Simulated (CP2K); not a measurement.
# ClF (SMILES FCl) at Pade/SZV-MOLOPT-SR-GTH (core potential)

Aim: the energy change on altering one bond length of ClF at Pade/SZV-MOLOPT-SR-GTH (core potential), from 2 runs. 

The calculation is run with CP2K 2026.2.

10 further runs of the same task are left out: 5 that didn't finish, 5 set aside as unsound or not needed.

## 1. The molecule

The species is ClF (2 atoms), meant as a singlet with charge 0. As SMILES, `FCl`. Geometry: relaxed at PBE0-D4/def2-TZVP.

Bond lengths: F1–Cl2 1.620 Å.

## 2. A single-point energy at Pade/SZV-MOLOPT-SR-GTH (core potential)

Contents of molecule.xyz:

```xyz
2

F      0.000000     0.000000     0.031290
Cl     0.000000     0.000000     1.650960
```

Contents of run.inp:

```
&GLOBAL
  PROJECT run
  RUN_TYPE ENERGY
  PRINT_LEVEL MEDIUM
&END GLOBAL

&FORCE_EVAL
  METHOD Quickstep
  &DFT
    BASIS_SET_FILE_NAME BASIS_MOLOPT
    POTENTIAL_FILE_NAME GTH_POTENTIALS
    &QS
      METHOD GPW
      EPS_DEFAULT 1.0E-10
    &END QS
    &MGRID
      CUTOFF 400
      REL_CUTOFF 50
      NGRIDS 4
    &END MGRID
    &POISSON
      PERIODIC NONE
      POISSON_SOLVER MULTIPOLE
    &END POISSON
    &SCF
      SCF_GUESS ATOMIC
      EPS_SCF 1.0E-06
      MAX_SCF 150
      ADDED_MOS 5
      &DIAGONALIZATION
        ALGORITHM STANDARD
      &END DIAGONALIZATION
      &MIXING
        METHOD DIRECT_P_MIXING
        ALPHA 0.4
      &END MIXING
    &END SCF
    &XC
      &XC_FUNCTIONAL PADE
      &END XC_FUNCTIONAL
    &END XC
    &PRINT
      &MOMENTS
        PERIODIC F
        REFERENCE COM
        MAX_MOMENT 1
      &END MOMENTS
      &MO ON
        ENERGIES T
        OCCUPATION_NUMBERS T
        NDIGITS 6
        &EACH
          QS_SCF 0
        &END EACH
        ADD_LAST NUMERIC
      &END MO
      &HIRSHFELD OFF
      &END HIRSHFELD
    &END PRINT
  &END DFT
  &SUBSYS
    &CELL
      ABC 7 7 8.6
      PERIODIC NONE
    &END CELL
    &TOPOLOGY
      COORD_FILE_NAME molecule.xyz
      COORD_FILE_FORMAT XYZ
      &CENTER_COORDINATES
      &END CENTER_COORDINATES
    &END TOPOLOGY
    &KIND F
      BASIS_SET SZV-MOLOPT-SR-GTH-q7
      POTENTIAL GTH-PADE-q7
    &END KIND
    &KIND Cl
      BASIS_SET SZV-MOLOPT-SR-GTH-q7
      POTENTIAL GTH-PADE-q7
    &END KIND
  &END SUBSYS
&END FORCE_EVAL
```

Launch:

```console
$ OMP_NUM_THREADS=1 cp2k.psmp -i run.inp -o run.out
```

Output:

```text
CP2K| version string:                                       CP2K version 2026.2
[...]
 GLOBAL| Method name                                                        CP2K
[...]
 GLOBAL| Run type                                                         ENERGY
[...]
 *** WARNING in qs_environment.F:2210 :: More added MOs requested than     ***
 *** available. The full set of unoccupied MOs will be used. Use           ***
 *** 'ADDED_MOS -1' to always use all available MOs and to get rid of this ***
[...]
 DFT| Spin restricted Kohn-Sham (RKS) calculation                            RKS
 DFT| Multiplicity                                                             1
[...]
 DFT| Charge                                                                   0
[...]
 FUNCTIONAL| PADE:
 QS| Method:                                                                 GPW
[...]
 QS| Density cutoff [a.u.]:                                                200.0
[...]
 QS| Relative density cutoff [a.u.]:                                        25.0
[...]
                             - Atoms:                                          2
[...]
                             - Spherical basis functions:                      8
[...]
 Number of electrons:                                                         14
[...]
     1 P_Mix/Diag. 0.40E+00    0.1     1.26796851       -39.1910599785 -3.92E+01
[...]
    10 DIIS/Diag.  0.41E-06    0.2     0.00000021       -39.0220524220 -5.52E-11
  *** SCF run converged in    10 steps ***
[...]
  Overlap energy of the core charge distribution:               0.00000000071421
  Self energy of the core charge distribution:                -96.96816402644137
  Core Hamiltonian energy:                                     25.89843441674291
  Hartree energy:                                              39.44435796034024
  Exchange-correlation energy:                                 -7.39668077340137
  Total energy:                                               -39.02205242204537
[...]
                     Mulliken Population Analysis
 #  Atom  Element  Kind  Atomic population                           Net charge
       1     F        1          7.267655                             -0.267655
       2     Cl       2          6.732345                              0.267655
 # Total charge                             14.000000                 -0.000000
[...]
  Dipole moment [Debye]
    X=  0.1190842E-10 Y=  0.1190652E-10 Z=  0.1072519E+01  Total=      1.0725192
 ENERGY| Total FORCE_EVAL ( QS ) energy [hartree]            -39.022052422045370
[...]
```

Wall time 2.3 s (1 thread of Arm Neoverse V1, shared host); peak memory 0.41 GiB.

## 3. The distorted shape at the same level

Contents of qs.inp:

```
&GLOBAL
 PROJECT qs
 RUN_TYPE ENERGY
 PRINT_LEVEL MEDIUM
&END GLOBAL
&FORCE_EVAL
 METHOD Quickstep
 &DFT
  BASIS_SET_FILE_NAME BASIS_MOLOPT
  POTENTIAL_FILE_NAME GTH_POTENTIALS
  &QS
   METHOD GPW
   EPS_DEFAULT 1.0E-10
  &END QS
  &MGRID
   CUTOFF 400
   REL_CUTOFF 50
   NGRIDS 4
  &END MGRID
  ! cluster boundary conditions
  &POISSON
   PERIODIC NONE
   POISSON_SOLVER MULTIPOLE
  &END POISSON
  ! self-consistent field
  &SCF
   SCF_GUESS ATOMIC
   EPS_SCF 1.0E-06
   MAX_SCF 50
   &OT
    MINIMIZER DIIS
    PRECONDITIONER FULL_ALL
   &END OT
   &OUTER_SCF
    EPS_SCF 1.0E-06
    MAX_SCF 8
   &END OUTER_SCF
  &END SCF
  &XC
   &XC_FUNCTIONAL PADE
   &END XC_FUNCTIONAL
  &END XC
  &PRINT
   &MOMENTS
    PERIODIC F
    REFERENCE COM
    MAX_MOMENT 1
   &END MOMENTS
   &MO_CUBES
    NLUMO 5
    NHOMO -1
    WRITE_CUBE F
   &END MO_CUBES
   &HIRSHFELD OFF
   &END HIRSHFELD
  &END PRINT
 &END DFT
 &SUBSYS
  &CELL
   ABC 7 7 9.1
   PERIODIC NONE
  &END CELL
  &COORD
   F      0.000000     0.000000    -0.454640
   Cl     0.000000     0.000000     1.650960
  &END COORD
  &TOPOLOGY
   &CENTER_COORDINATES
   &END CENTER_COORDINATES
  &END TOPOLOGY
  &KIND F
   BASIS_SET SZV-MOLOPT-SR-GTH-q7
   POTENTIAL GTH-PADE-q7
  &END KIND
  &KIND Cl
   BASIS_SET SZV-MOLOPT-SR-GTH-q7
   POTENTIAL GTH-PADE-q7
  &END KIND
 &END SUBSYS
&END FORCE_EVAL
```

Launch:

```console
$ OMP_NUM_THREADS=1 cp2k.psmp -i qs.inp -o qs.out
```

Output:

```text
CP2K| version string:                                       CP2K version 2026.2
[...]
 GLOBAL| Method name                                                        CP2K
[...]
 GLOBAL| Run type                                                         ENERGY
[...]
 DFT| Spin restricted Kohn-Sham (RKS) calculation                            RKS
 DFT| Multiplicity                                                             1
[...]
 DFT| Charge                                                                   0
[...]
 FUNCTIONAL| PADE:
 QS| Method:                                                                 GPW
[...]
 QS| Density cutoff [a.u.]:                                                200.0
[...]
 QS| Relative density cutoff [a.u.]:                                        25.0
[...]
                             - Atoms:                                          2
[...]
                             - Spherical basis functions:                      8
[...]
 Number of electrons:                                                         14
[...]
     1 OT DIIS     0.15E+00    0.2     0.55015779       -38.4854845286 -3.85E+01
[...]
    20 OT DIIS     0.15E+00    0.2     0.00000030       -39.0306009094 -2.29E-10
  *** SCF run converged in    20 steps ***
[...]
  Overlap energy of the core charge distribution:               0.00000000000000
  Self energy of the core charge distribution:                -96.96816402644137
  Core Hamiltonian energy:                                     25.41382100142977
  Hartree energy:                                              39.77748481288046
  Exchange-correlation energy:                                 -7.25374269725983
  Total energy:                                               -39.03060090939098
[...]
                     Mulliken Population Analysis
 #  Atom  Element  Kind  Atomic population                           Net charge
       1     F        1          7.195236                             -0.195236
       2     Cl       2          6.804764                              0.195236
 # Total charge                             14.000000                 -0.000000
[...]
  Dipole moment [Debye]
    X= -0.1064995E-06 Y=  0.6113888E-07 Z=  0.1612244E+01  Total=      1.6122443
[...]
 HOMO - LUMO gap [eV] :    0.678830
 ENERGY| Total FORCE_EVAL ( QS ) energy [hartree]            -39.030600909390976
[...]
```

It took 14 s on 1 thread of Arm Neoverse V1, shared host; peak memory 0.44 GiB.

## 4. What came out

Level: Pade/SZV-MOLOPT-SR-GTH (core potential).

```
                                                          quantity         value
                                         first shape: total energy  -39.02205 Eh
                                        first shape: dipole moment        1.07 D
                                          first shape: HOMO energy      -7.47 eV
                                          first shape: LUMO energy      -3.76 eV
                                        first shape: HOMO–LUMO gap       3.71 eV
                                     distorted shape: total energy  -39.03060 Eh
                                    distorted shape: dipole moment        1.61 D
                                      distorted shape: HOMO energy      -8.27 eV
                                      distorted shape: LUMO energy      -7.59 eV
                                    distorted shape: HOMO–LUMO gap       0.68 eV
energy change with the F1–Cl2 bond stretched from 1.620 to 2.106 Å     -0.233 eV
```

In words: With the F1–Cl2 bond stretched from 1.620 to 2.106 Å the energy falls by 0.23 eV (22.4 kJ/mol). The first shape isn't relaxed at this level, so the change isn't measured from a minimum. The minimal basis adds a large error of its own.
